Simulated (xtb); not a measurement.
# GFN1-xTB run of C4H10O (2-methoxypropane), part 2 of 2

xtb 6.7.1 later snapshot.

### 3 The distorted shape, same level

xcontrol reads:

```
$chrg 0
$spin 0
$end
```

coord reads:

```
$coord angs
    -2.1735890     0.1143660     0.9823380  C
    -1.6683590     0.0851560    -0.3245120  O
    -0.4217590     0.7380960    -0.5035620  C
     1.3289000    -0.4735900     0.3569400  C
    -0.2515490     0.9452260    -2.0053620  C
    -1.5750090    -0.4900140     1.6741880  H
    -2.2246790     1.1419860     1.3666780  H
    -3.1795490    -0.3002240     0.9302280  H
    -0.4591690     1.7207360    -0.0006820  H
     2.2671400     0.0247000     0.1292800  H
     1.3378100    -1.4673500    -0.0845600  H
     1.2460800    -0.5718600     1.4367900  H
     0.6652710     1.4911360    -2.2097620  H
    -0.2147490    -0.0193840    -2.5040620  H
    -1.0960690     1.5039960    -2.3992020  H
$end
```

Run with:

```sh
$ xtb coord --json --gfn 1 -I xcontrol --grad -P 1 | tee out.txt
```

The log of the run:

```text
* xtb version 6.7.1
   ID    Z sym.   atoms
    1    6 C      1, 3-5
    2    8 O      2
    3    1 H      6-15

           -------------------------------------------------
          |                Calculation Setup                |
           -------------------------------------------------

          program call               : xtb coord --json --gfn 1 -I xcontrol --grad -P 1
          coordinate file            : coord
          omp threads                :                     1

molecular fragmentation (1/2 indicates fragments):
111211111222111
# atoms in fragment 1/2:    11     4
 fragment masses (1/2) :       59.09       15.03
CMA distance (Bohr)    :   5.413
constraining FC (au)   :  0.0500

           -------------------------------------------------
          |                 G F N 1 - x T B                 |
           -------------------------------------------------

      * Hamiltonian:
        H0-scaling (s, p, d)           1.850000    2.250000    2.000000
        zeta-weighting                 0.000000
      * Dispersion:
        s8                             2.400000
        a1                             0.630000
        a2                             5.000000
        s9                             0.000000
      * Repulsion:
        kExp                           1.500000
        rExp                           1.000000
      * Coulomb:
        alpha                          2.000000
        third order                    atomic
        anisotropic                    false
      * Halogen bond correction:
        rad-scale                      1.300000
        damping                        0.440000

          ...................................................
          :                      SETUP                      :
          :.................................................:
          :  # basis functions                  40          :
          :  # atomic orbitals                  40          :
          :  # shells                           30          :
          :  # electrons                        32          :
          :  # halogen bonds                     0          :
          :  max. iterations                   250          :
          :  Hamiltonian                  GFN1-xTB          :
          :  restarted?                      false          :
          :  GBSA solvation                  false          :
          :  PC potential                    false          :
          :  electronic temp.          300.0000000     K    :
          :  accuracy                    1.0000000          :
          :  -> integral cutoff          0.2500000E+02      :
          :  -> integral neglect         0.1000000E-07      :
          :  -> SCF convergence          0.1000000E-05 Eh   :
          :  -> wf. convergence          0.2000000E-04 e    :
          :  Broyden damping             0.4000000          :
          :  net charge                          0          :
          :  unpaired electrons                  0          :
          ...................................................

 iter      E             dE          RMSdq      gap      omega  full diag
   1    -18.5465125 -0.185465E+02  0.744E+00    3.61       0.0  T
   2    -18.5960742 -0.495616E-01  0.458E+00    3.25       1.0  T
   3    -18.5414175  0.546567E-01  0.314E+00    3.87       1.0  T
   4    -18.6445433 -0.103126E+00  0.402E-01    3.16       1.0  T
   5    -18.6453032 -0.759862E-03  0.420E-02    3.15       1.0  T
   6    -18.6453273 -0.240674E-04  0.209E-02    3.15       1.2  T
   7    -18.6453320 -0.472100E-05  0.482E-03    3.15       5.4  T
   8    -18.6453323 -0.350151E-06  0.327E-03    3.15       7.9  T
   9    -18.6453325 -0.191982E-06  0.772E-04    3.15      33.5  T
  10    -18.6453325 -0.991026E-08  0.242E-05    3.15    1066.2  T
  11    -18.6453325 -0.402522E-11  0.691E-06    3.15    3738.8  T

   *** convergence criteria satisfied after 11 iterations ***

         #    Occupation            Energy/Eh            Energy/eV
      -------------------------------------------------------------
         1        2.0000           -0.7931488             -21.5827
       ...           ...                  ...                  ...
        10        2.0000           -0.5148790             -14.0106
        11        2.0000           -0.5018506             -13.6561
        12        2.0000           -0.5014909             -13.6463
        13        2.0000           -0.5001611             -13.6101
        14        2.0000           -0.4849413             -13.1959
        15        2.0000           -0.4783738             -13.0172
        16        2.0000           -0.4080199             -11.1028 (HOMO)
        17                         -0.2921924              -7.9510 (LUMO)
        18                         -0.1435136              -3.9052
        19                         -0.1207233              -3.2850
        20                         -0.1152311              -3.1356
        21                         -0.1028596              -2.7990
       ...                                ...                  ...
        40                          0.4681656              12.7394
      -------------------------------------------------------------
                  HL-Gap            0.1158275 Eh            3.1518 eV
             Fermi-level           -0.3501061 Eh           -9.5269 eV

 SCC (total)                   0 d,  0 h,  0 min,  0.008 sec
 SCC setup                      ...        0 min,  0.000 sec (  0.847%)
 Dispersion                     ...        0 min,  0.000 sec (  0.398%)
 classical contributions        ...        0 min,  0.000 sec (  0.110%)
 integral evaluation            ...        0 min,  0.002 sec ( 20.811%)
 iterations                     ...        0 min,  0.003 sec ( 32.659%)
 molecular gradient             ...        0 min,  0.003 sec ( 44.148%)
 printout                       ...        0 min,  0.000 sec (  0.910%)

         :::::::::::::::::::::::::::::::::::::::::::::::::::::
         ::                     SUMMARY                     ::
         :::::::::::::::::::::::::::::::::::::::::::::::::::::
         :: total energy             -18.456130486820 Eh    ::
         :: gradient norm              0.073859629899 Eh/a0 ::
         :: HOMO-LUMO gap              3.151827073368 eV    ::
         ::.................................................::
         :: SCC energy               -18.645332525480 Eh    ::
         :: -> electrostatic           0.034889011317 Eh    ::
         :: repulsion energy           0.193729878891 Eh    ::
         :: dispersion energy         -0.004527840231 Eh    ::
         :: halogen bond corr.         0.000000000000 Eh    ::
         :: add. restraining           0.000000000000 Eh    ::
         :: total charge              -0.000000000000 e     ::
         :::::::::::::::::::::::::::::::::::::::::::::::::::::

           -------------------------------------------------
          |                Property Printout                |
           -------------------------------------------------

    * Orbital Energies and Occupations

         #    Occupation            Energy/Eh            Energy/eV
      -------------------------------------------------------------
         1        2.0000           -0.7931488             -21.5827
       ...           ...                  ...                  ...
         4        2.0000           -0.6302896             -17.1511
         5        2.0000           -0.6050452             -16.4641
         6        2.0000           -0.5963605             -16.2278
         7        2.0000           -0.5841076             -15.8944
         8        2.0000           -0.5640141             -15.3476
         9        2.0000           -0.5313767             -14.4595
        10        2.0000           -0.5148790             -14.0106
        11        2.0000           -0.5018506             -13.6561
        12        2.0000           -0.5014909             -13.6463
        13        2.0000           -0.5001611             -13.6101
        14        2.0000           -0.4849413             -13.1959
        15        2.0000           -0.4783738             -13.0172
        16        2.0000           -0.4080199             -11.1028 (HOMO)
        17                         -0.2921924              -7.9510 (LUMO)
        18                         -0.1435136              -3.9052
        19                         -0.1207233              -3.2850
        20                         -0.1152311              -3.1356
        21                         -0.1028596              -2.7990
        22                         -0.0767657              -2.0889
        23                         -0.0696346              -1.8949
        24                         -0.0629397              -1.7127
        25                         -0.0507923              -1.3821
        26                         -0.0434565              -1.1825
        27                         -0.0405147              -1.1025
       ...                                ...                  ...
        40                          0.4681656              12.7394
      -------------------------------------------------------------
                  HL-Gap            0.1158275 Eh            3.1518 eV
             Fermi-level           -0.3501061 Eh           -9.5269 eV

  Mulliken/CM5 charges         n(s)   n(p)   n(d)
     1      0.17455  0.05405   0.968  2.858  0.000
     2     -0.42654 -0.52549   1.693  4.734  0.000
     3      0.20072  0.16225   1.083  2.716  0.000
     4     -0.15063 -0.29601   1.060  3.091  0.000
     5     -0.08509 -0.23133   1.009  3.076  0.000
     6      0.02180  0.08030   0.978  0.000  0.000
     7      0.01611  0.07477   0.984  0.000  0.000
     8      0.03577  0.09657   0.964  0.000  0.000
     9      0.01290  0.07529   0.987  0.000  0.000
    10      0.02361  0.07267   0.976  0.000  0.000
    11      0.03100  0.08027   0.969  0.000  0.000
    12      0.02426  0.07340   0.976  0.000  0.000
    13      0.02831  0.08061   0.972  0.000  0.000
    14      0.04376  0.09841   0.956  0.000  0.000
    15      0.04947  0.10423   0.951  0.000  0.000

Wiberg/Mayer (AO) data.
largest (>0.10) Wiberg bond orders for each atom

 ---------------------------------------------------------------------------
     #   Z sym  total        # sym  WBO       # sym  WBO       # sym  WBO
 ---------------------------------------------------------------------------
     1   6      3.916 --     8      0.982     7      0.979     6      0.977
                             2      0.952
     2   8      2.127 --     3      1.006     1      0.952
     3   6      3.869 --     5      1.021     2      1.006     9      0.978
                             4      0.810
     4   6      3.980 --    10      1.000    12      1.000    11      0.999
                             3      0.810
     5   6      3.996 --     3      1.021    13      0.988    14      0.983
                            15      0.967
     6   1      1.014 --     1      0.977
     7   1      1.011 --     1      0.979
     8   1      1.017 --     1      0.982
     9   1      1.026 --     3      0.978
    10   1      1.012 --     4      1.000
    11   1      1.010 --     4      0.999
    12   1      1.013 --     4      1.000
    13   1      1.009 --     5      0.988
    14   1      1.010 --     5      0.983
    15   1      1.006 --     5      0.967
 ---------------------------------------------------------------------------

Topologies differ in total number of bonds
Writing topology from bond orders to xtbtopo.mol

 dipole moment from electron density (au)
     X       Y       Z
  -0.0072   0.4365   0.4612  total (Debye):    1.614

           -------------------------------------------------
          | TOTAL ENERGY              -18.456130486820 Eh   |
          | GRADIENT NORM               0.073859629899 Eh/α |
          | HOMO-LUMO GAP               3.151827073368 eV   |
           -------------------------------------------------

------------------------------------------------------------------------
------------------------------------------------------------------------
 total:
 * wall-time:     0 d,  0 h,  0 min,  0.012 sec
 *  cpu-time:     0 d,  0 h,  0 min,  0.012 sec
 * ratio c/w:     0.999 speedup
 SCF:
 * wall-time:     0 d,  0 h,  0 min,  0.008 sec
 *  cpu-time:     0 d,  0 h,  0 min,  0.008 sec
 * ratio c/w:     0.998 speedup
```

Standard error:

```text
normal termination of xtb
```

Wall time 0.021 s (1 thread of Arm Neoverse V2, shared host).

### 4 Summary of results

The summary covers parts 1 to 2.

At GFN1-xTB:

```
                                                         quantity          value
                                        first shape: total energy   -18.55988 Eh
                                       first shape: dipole moment         1.95 D
                                         first shape: HOMO energy      -11.86 eV
                                         first shape: LUMO energy       -3.73 eV
                                       first shape: HOMO–LUMO gap        8.14 eV
                                   first shape: dispersion energy  -11.96 kJ/mol
                            first shape: largest force on an atom     0.308 eV/Å
                                    distorted shape: total energy   -18.45613 Eh
                                   distorted shape: dipole moment         1.61 D
                                     distorted shape: HOMO energy      -11.10 eV
                                     distorted shape: LUMO energy       -7.95 eV
                                   distorted shape: HOMO–LUMO gap        3.15 eV
                               distorted shape: dispersion energy  -11.89 kJ/mol
                        distorted shape: largest force on an atom     2.492 eV/Å
energy change with the C3–C4 bond stretched from 1.531 to 2.296 Å       2.823 eV
```

With the C3–C4 bond stretched from 1.531 to 2.296 Å the energy rises by 2.82 eV (65 kcal/mol). The first shape isn't relaxed at this level, so the change isn't measured from a minimum. The largest force (first shape) is 0.31 eV/Å: the shape isn't a stationary point for this species at this level.
